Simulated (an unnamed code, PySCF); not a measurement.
Species: C4H4N, net charge 0, doublet state. It need not be the lowest isomer of its formula. 
Structure (B3LYP-D3(BJ)/def2-TZVP (unnamed code) minimum search):
```xyz
9

C     -2.3009    -0.2262     0.0062
C     -1.0352     0.2781     0.0911
C      0.1182    -0.4860    -0.1160
C      1.4084     0.0490    -0.0246
N      2.4803     0.4844     0.0492
H     -3.1659     0.3991     0.1736
H     -2.4753    -1.2680    -0.2315
H     -0.9018     1.3272     0.3314
H      0.0380    -1.5390    -0.3586
```
Charge 0, spin multiplicity 2.
Markedly spin-contaminated UHF reference, which strains HF, MP2 and, less, CCSD(T): C=C[CH]C#N.

Property: enthalpy of formation at 298 K (from the atomisation energy, B3LYP-D3(BJ)/def2-TZVP harmonic zero-point and thermal terms from PySCF, and the atoms' enthalpies of formation in the G2/97 table; no spin-orbit terms, and no core term in the frozen-core levels), in eV. Correlated levels leave the core frozen unless marked. UHF or UKS for open shells. No spin-orbit coupling. Non-relativistic. The coupled-cluster limit lacks core correlation, which all-electron functionals hold. CBS marks a two-point X^-3 extrapolation of the correlation energy; Hartree-Fock from the larger set. [CCSD(T)-MP2]/basis is that difference in the basis named.

```
level                        program  enthalpy of formation at 298 K (eV)
--------------------  --------------  -----------------------------------
HF/def2-TZVPD                  PySCF                                14.67
revPBE-D4/def2-TZVPD  unnamed + dftd4                                 2.35
```

### Question
Estimate the value at RI-MP2/CBS(cc-pVTZ,cc-pVQZ)+[CCSD(T)-MP2]/cc-pVTZ as computed with the unnamed code.

### Answer
3.24 eV, so revPBE-D4/def2-TZVPD differs from it by -0.89 eV.
